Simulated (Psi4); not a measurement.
# B3LYP/6-31G(d) (spherical functions) run of C4H8O (2-butanone), part 2 of 2

Psi4 1.11. The steps go on from the part before.

## Step 3: The distorted shape: energy and forces at B3LYP/6-31G(d) (spherical functions)

File c4h8o.xyz:

```xyz
13
C4H8O
C     -1.520461     1.207196    -0.689447
C      0.104000     0.866600     0.400200
C      0.917600    -0.253800    -0.206600
C      0.580900    -1.652300     0.236700
O      1.778900    -0.032900    -1.021800
H     -2.104661     2.024896    -0.263647
H     -1.246061     1.480096    -1.710147
H     -2.166661     0.327096    -0.736147
H     -0.181700     0.612400     1.425300
H      0.731300     1.759600     0.423400
H     -0.499800    -1.816400     0.230900
H      0.914800    -1.787200     1.270500
H      1.077500    -2.382200    -0.399800
```

File job.py:

```python
import psi4

psi4.set_memory('1600 MB')
psi4.set_num_threads(1)
psi4.set_output_file('psi4.out', False)

with open('c4h8o.xyz') as f:
    atoms = ''.join(f.readlines()[2:])
molecule = psi4.geometry('0 1\n' + atoms + 'symmetry c1')

psi4.set_options({
    'reference': 'rks',
    'puream': True,
    'e_convergence': 1e-09,
    'd_convergence': 1e-08,
    'scf_type': 'pk',
    'dft_radial_points': 99,
    'dft_spherical_points': 590,
})

energy_value = psi4.gradient('b3lyp/6-31G*')
print('gradient / Eh bohr^-1')
print(energy_value.np.round(6))
```

Command:

```sh
$ python job.py
```

psi4.out:

```text
Psi4 1.11 release

gradient() will perform analytic gradient computation.

   => Loading Basis Set <=

    Name: 6-31G*
    Role: ORBITAL
    Keyword: BASIS

         ---------------------------------------------------------
                                   SCF
                              RKS Reference
                        1 Threads,   1525 MiB Core
         ---------------------------------------------------------

  ==> Geometry <==

    Molecular point group: c1
    Full point group: C1

    Geometry (in Angstrom), charge = 0, multiplicity = 1:

       Center              X                  Y                   Z               Mass
    ------------   -----------------  -----------------  -----------------  -----------------
         C           -1.880386601922     1.183518866219    -0.422838749993    12.000000000000
         C           -0.255925601922     0.842922866219     0.666808250007    12.000000000000
         C            0.557674398078    -0.277477133781     0.060008250007    12.000000000000
         C            0.220974398078    -1.675977133781     0.503308250007    12.000000000000
         O            1.418974398078    -0.056577133781    -0.755191749993    15.994914619570
         H           -2.464586601922     2.001218866219     0.002961250007     1.007825032230
         H           -1.605986601922     1.456418866219    -1.443538749993     1.007825032230
         H           -2.526586601922     0.303418866219    -0.469538749993     1.007825032230
         H           -0.541625601922     0.588722866219     1.691908250007     1.007825032230
         H            0.371374398078     1.735922866219     0.690008250007     1.007825032230
         H           -0.859725601922    -1.840077133781     0.497508250007     1.007825032230
         H            0.554874398078    -1.810877133781     1.537108250007     1.007825032230
         H            0.717574398078    -2.405877133781    -0.133191749993     1.007825032230

  Running in c1 symmetry.

  Rotational constants: A =      0.23741  B =      0.10736  C =      0.09051 [cm^-1]
  Rotational constants: A =   7117.44791  B =   3218.45588  C =   2713.28873 [MHz]
  Nuclear repulsion =  169.255224150216549

  Charge       = 0
  Multiplicity = 1
  Electrons    = 40
  Nalpha       = 20
  Nbeta        = 20

  ==> Algorithm <==

  SCF Algorithm Type is PK.
  DIIS enabled.
  MOM disabled.
  Fractional occupation disabled.
  Guess Type is SAD.
  Energy threshold   = 1.00e-09
  Density threshold  = 1.00e-08
  Integral threshold = 1.00e-12

  ==> Primary Basis <==

  Basis Set: 6-31G*
    Blend: 6-31G*
    Number of shells: 46
    Number of basis functions: 86
    Number of Cartesian functions: 91
    Spherical Harmonics?: true
    Max angular momentum: 2

  ==> DFT Potential <==

   => LibXC <=

    Version 7.1.2

   => Composite Functional: B3LYP <=

    B3LYP Hyb-GGA Exchange-Correlation Functional

    Deriv               =              1
    GGA                 =           TRUE
    Meta                =          FALSE

    Exchange Hybrid     =           TRUE
    MP2 Hybrid          =          FALSE

   => Exchange Functionals <=

    0.0800   Slater exchange
    0.7200         Becke 88

   => Exact (HF) Exchange <=

    0.2000               HF

   => Correlation Functionals <=

    0.1900   Vosko, Wilk & Nusair (VWN5_RPA)
    0.8100   Lee, Yang & Parr

   => LibXC Density Thresholds  <==

    XC_HYB_GGA_XC_B3LYP:  1.00E-15

   => Molecular Quadrature <=

    Radial Scheme          =       TREUTLER
    Pruning Scheme         =           NONE
    Nuclear Scheme         =       TREUTLER

    Blocking Scheme        =         OCTREE
    BS radius alpha        =              1
    Pruning alpha          =              1
    Radial Points          =             99
    Spherical Points       =            590
    Total Points           =         709901
    Total Blocks           =           4948
    Max Points             =            256
    Max Functions          =             84
    Weights Tolerance      =       1.00E-15

  ==> Integral Setup <==

  Using in-core PK algorithm.
   Calculation information:
      Number of atoms:                  13
      Number of AO shells:              46
      Number of primitives:            107
      Number of atomic orbitals:        91
      Number of basis functions:        86

      Integral cutoff                 1.00e-12
      Number of threads:                 1

  Performing in-core PK
  Using 13998822 doubles for integral storage.
  We computed 539385 shell quartets total.
  Whereas there are 584821 unique shell quartets.

  ==> DiskJK: Disk-Based J/K Matrices <==

    J tasked:                  Yes
    K tasked:                  Yes
    wK tasked:                  No
    Memory [MiB]:              417
    Schwarz Cutoff:          1E-12

  Cached 50.0% of DFT collocation blocks in 0.701 [GiB].

  Minimum eigenvalue in the overlap matrix is 5.8362124424E-03.
  Reciprocal condition number of the overlap matrix is 1.1815994177E-03.
    Using symmetric orthogonalization.

  ==> Pre-Iterations <==

  SCF Guess: Superposition of Atomic Densities via on-the-fly atomic UHF (no occupation information).

   -------------------------
    Irrep   Nso     Nmo
   -------------------------
     A         86      86
   -------------------------
    Total      86      86
   -------------------------

  ==> Iterations <==

                        Total Energy        Delta E     RMS |[F,P]|

   @RKS iter SAD:  -231.38613407282102   -2.31386e+02   0.00000e+00
   @RKS iter   1:  -232.08165348693930   -6.95519e-01   9.50613e-03 ADIIS/DIIS
   @RKS iter   2:  -231.95204902464826    1.29604e-01   1.15942e-02 ADIIS/DIIS
   @RKS iter   3:  -232.38384183576449   -4.31793e-01   3.12763e-03 ADIIS/DIIS
   @RKS iter   4:  -232.41340337969842   -2.95615e-02   5.50493e-04 ADIIS/DIIS
   @RKS iter   5:  -232.41433052706941   -9.27147e-04   8.33042e-05 DIIS
   @RKS iter   6:  -232.41435268158091   -2.21545e-05   3.13357e-05 DIIS
   @RKS iter   7:  -232.41435617026849   -3.48869e-06   1.03108e-05 DIIS
   @RKS iter   8:  -232.41435654390176   -3.73633e-07   3.42503e-06 DIIS
   @RKS iter   9:  -232.41435658417444   -4.02727e-08   5.84839e-07 DIIS
   @RKS iter  10:  -232.41435658542994   -1.25550e-09   9.50293e-08 DIIS
   @RKS iter  11:  -232.41435658546013   -3.01839e-11   4.12881e-08 DIIS
   @RKS iter  12:  -232.41435658546698   -6.84963e-12   9.14834e-09 DIIS
  Energy and wave function converged.

  ==> Post-Iterations <==

   Electrons on quadrature grid:
      Ntotal   =   39.9999962966 ; deviation = -3.703e-06

    Orbital Energies [Eh]
    ---------------------

    Doubly Occupied:

       1A    -19.125407     2A    -10.264979     3A    -10.206380
       4A    -10.204861     5A    -10.176841     6A     -1.035425
       7A     -0.762364     8A     -0.710088     9A     -0.667735
      10A     -0.519885    11A     -0.456544    12A     -0.448756
      13A     -0.439566    14A     -0.407543    15A     -0.403397
      16A     -0.384075    17A     -0.371855    18A     -0.360759
      19A     -0.309615    20A     -0.238256

    Virtual:

      21A     -0.025033    22A      0.063180    23A      0.089769
      24A      0.136259    25A      0.147663    26A      0.160179
      27A      0.165484    28A      0.170557    29A      0.176732
      30A      0.191867    31A      0.220367    32A      0.307149
      33A      0.330221    34A      0.473446    35A      0.499472
      36A      0.537646    37A      0.562911    38A      0.591591
      39A      0.598961    40A      0.631795    41A      0.672318
      42A      0.709538    43A      0.719556    44A      0.766001
      45A      0.802736    46A      0.808508    47A      0.861044
      48A      0.881985    49A      0.890670    50A      0.891125
      51A      0.928504    52A      0.941251    53A      0.952808
      54A      0.974039    55A      0.986118    56A      1.034297
      57A      1.080390    58A      1.179421    59A      1.231606
      60A      1.403978    61A      1.437675    62A      1.465790
      63A      1.662783    64A      1.686269    65A      1.713555
      66A      1.737558    67A      1.798204    68A      1.812429
      69A      1.817919    70A      1.858660    71A      1.931868
      72A      1.954397    73A      2.042200    74A      2.142324
      75A      2.169312    76A      2.232342    77A      2.250441
      78A      2.257485    79A      2.270496    80A      2.374699
      81A      2.411050    82A      2.508574    83A      2.632064
      84A      2.720441    85A      2.985486    86A      3.004732

    Final Occupation by Irrep:
              A
    DOCC [    20 ]
    NA   [    20 ]
    NB   [    20 ]

  @RKS Final Energy:  -232.41435658546698

   => Energetics <=

    Nuclear Repulsion Energy =            169.2552241502165487
    One-Electron Energy =                -649.0361867571264156
    Two-Electron Energy =                 274.2316939468677788
    DFT Exchange-Correlation Energy =     -26.8650879254249304
    Empirical Dispersion Energy =           0.0000000000000000
    VV10 Nonlocal Energy =                  0.0000000000000000
    Total Energy =                       -232.4143565854669760

Computation Completed

Properties will be evaluated at   0.000000,   0.000000,   0.000000 [a0]

Properties computed using the SCF density matrix

 Multipole Moments:

 ------------------------------------------------------------------------------------
     Multipole            Electronic (a.u.)      Nuclear  (a.u.)        Total (a.u.)
 ------------------------------------------------------------------------------------

 L = 1.  Multiply by 2.5417464519 to convert [e a0] to [Debye]
 Dipole X            :          5.0462390           -5.9505077           -0.9042688
 Dipole Y            :         -0.1423006            0.0267938           -0.1155068
 Dipole Z            :         -1.5781530            2.2211973            0.6430443
 Magnitude           :                                                    1.1155939

 ------------------------------------------------------------------------------------

	total time  =         33 seconds =       0.55 minutes

         ------------------------------------------------------------
                                   SCF GRAD
         ------------------------------------------------------------

  ==> Geometry <==

    Molecular point group: c1
    Full point group: C1

    Geometry (in Angstrom), charge = 0, multiplicity = 1:

       Center              X                  Y                   Z               Mass
    ------------   -----------------  -----------------  -----------------  -----------------
         C           -1.880386601922     1.183518866219    -0.422838749993    12.000000000000
         C           -0.255925601922     0.842922866219     0.666808250007    12.000000000000
         C            0.557674398078    -0.277477133781     0.060008250007    12.000000000000
         C            0.220974398078    -1.675977133781     0.503308250007    12.000000000000
         O            1.418974398078    -0.056577133781    -0.755191749993    15.994914619570
         H           -2.464586601922     2.001218866219     0.002961250007     1.007825032230
         H           -1.605986601922     1.456418866219    -1.443538749993     1.007825032230
         H           -2.526586601922     0.303418866219    -0.469538749993     1.007825032230
         H           -0.541625601922     0.588722866219     1.691908250007     1.007825032230
         H            0.371374398078     1.735922866219     0.690008250007     1.007825032230
         H           -0.859725601922    -1.840077133781     0.497508250007     1.007825032230
         H            0.554874398078    -1.810877133781     1.537108250007     1.007825032230
         H            0.717574398078    -2.405877133781    -0.133191749993     1.007825032230

  Nuclear repulsion =  169.255224150216549

  ==> Basis Set <==

  Basis Set: 6-31G*
    Blend: 6-31G*
    Number of shells: 46
    Number of basis functions: 86
    Number of Cartesian functions: 91
    Spherical Harmonics?: true
    Max angular momentum: 2

  ==> DirectJKGrad: Integral-Direct SCF Gradients <==

    Gradient:                    1
    J tasked:                  Yes
    K tasked:                  Yes
    wK tasked:                  No
    Integrals threads:           1
    Schwarz Cutoff:          1E-12

  ==> DFT Potential <==

   => LibXC <=

    Version 7.1.2

   => Composite Functional: B3LYP <=

    B3LYP Hyb-GGA Exchange-Correlation Functional

    Deriv               =              1
    GGA                 =           TRUE
    Meta                =          FALSE

    Exchange Hybrid     =           TRUE
    MP2 Hybrid          =          FALSE

   => Exchange Functionals <=

    0.0800   Slater exchange
    0.7200         Becke 88

   => Exact (HF) Exchange <=

    0.2000               HF

   => Correlation Functionals <=

    0.1900   Vosko, Wilk & Nusair (VWN5_RPA)
    0.8100   Lee, Yang & Parr

   => LibXC Density Thresholds  <==

    XC_HYB_GGA_XC_B3LYP:  1.00E-15

   => Molecular Quadrature <=

    Radial Scheme          =       TREUTLER
    Pruning Scheme         =           NONE
    Nuclear Scheme         =       TREUTLER

    Blocking Scheme        =         OCTREE
    BS radius alpha        =              1
    Pruning alpha          =              1
    Radial Points          =             99
    Spherical Points       =            590
    Total Points           =         709901
    Total Blocks           =           4948
    Max Points             =            256
    Max Functions          =             84
    Weights Tolerance      =       1.00E-15

  -Total Gradient:
     Atom            X                  Y                   Z
    ------   -----------------  -----------------  -----------------
       1       -0.041750728840     0.008944511636    -0.028716040321
       2        0.042820276719    -0.008330925561     0.028724309105
       3        0.020455370621    -0.002747490161    -0.000975936145
       4        0.001344074401     0.004134848815    -0.003232379671
       5       -0.016695432685    -0.004113254451     0.012894993690
       6       -0.007132780811    -0.001256855280    -0.007811767060
       7       -0.010405344026     0.001216616727    -0.002860014901
       8       -0.007165024757     0.005067637407    -0.005908646961
       9        0.010574112019    -0.002049409114     0.002813753898
      10        0.007718284162    -0.005216834606     0.006240098941
      11        0.002131450590     0.000772602081     0.000162177450
      12       -0.000634912099     0.001904709835    -0.002414031240
      13       -0.001256948574     0.001676519132     0.001079291009

	total time  =         10 seconds =       0.17 minutes
```

The script printed:

```text
gradient / Eh bohr^-1
[[-0.041751  0.008945 -0.028716]
 [ 0.04282  -0.008331  0.028724]
 [ 0.020455 -0.002747 -0.000976]
 [ 0.001344  0.004135 -0.003232]
 [-0.016695 -0.004113  0.012895]
 [-0.007133 -0.001257 -0.007812]
 [-0.010405  0.001217 -0.00286 ]
 [-0.007165  0.005068 -0.005909]
 [ 0.010574 -0.002049  0.002814]
 [ 0.007718 -0.005217  0.00624 ]
 [ 0.002131  0.000773  0.000162]
 [-0.000635  0.001905 -0.002414]
 [-0.001257  0.001677  0.001079]]
```

It took 45 s on 1 thread of Intel Xeon Platinum 8259CL at 2.50GHz (Skylake/Cascade Lake), shared host; peak memory 1.1 GiB.

## Step 4: Results

What follows sums up all 2 parts.

Level: B3LYP/6-31G* (spherical functions).

```
                                                         quantity          value
                                        first shape: total energy  -232.46319 Eh
                                       first shape: dipole moment         2.74 D
                                         first shape: HOMO energy       -6.50 eV
                                         first shape: LUMO energy       -0.20 eV
                                       first shape: HOMO–LUMO gap        6.30 eV
                                    distorted shape: total energy  -232.41436 Eh
                                   distorted shape: dipole moment         2.84 D
                                     distorted shape: HOMO energy       -6.48 eV
                                     distorted shape: LUMO energy       -0.68 eV
                                   distorted shape: HOMO–LUMO gap        5.80 eV
                        distorted shape: largest force on an atom     2.686 eV/Å
energy change with the C1–C2 bond stretched from 1.527 to 1.985 Å       1.329 eV
```

What this shows: With the C1–C2 bond stretched from 1.527 to 1.985 Å the energy rises by 1.33 eV (31 kcal/mol). The first shape isn't relaxed at this level, so the change isn't measured from a minimum. Mulliken charges (first shape) run from -0.54 on C4 to +0.42 on C3; they depend strongly on the basis.
